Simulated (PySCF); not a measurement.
Input file for PySCF: U-B3LYP/6-31G* on CH2O2 (SMILES O=CO), a point of a bond scan (R = 1.166 Å).

```python
from pyscf import gto, scf, dft, mp
from pyscf.data.elements import chemcore

mol = gto.M(
    atom='''
    O    -0.61348862    0.97602168    0.15784499
    C    -0.37364633   -0.18996972    0.03505430
    O     0.84795257   -0.71189604   -0.16855699
    H    -1.11669459   -0.99665294    0.07136674
    H     1.60984264    0.17053861   -0.20148440
    ''',
    basis='6-31g*',
    cart=True,
    charge=0, spin=0, verbose=3, max_memory=1800)
mf = dft.UKS(mol, xc='b3lyp')
mf.conv_tol = 1e-8
mf.max_cycle = 100
mf.init_guess_breaksym = True
mf.kernel()
if not mf.converged:
    mf = mf.newton().run(mf.mo_coeff, mf.mo_occ)
for _ in range(4):
    mo, _, stable, _ = mf.stability(return_status=True)
    if stable:
        break
    mf.kernel(mf.make_rdm1(mo, mf.mo_occ))
```

### Question
Predict the final total energy.

### Answer
-189.7347 hartree.
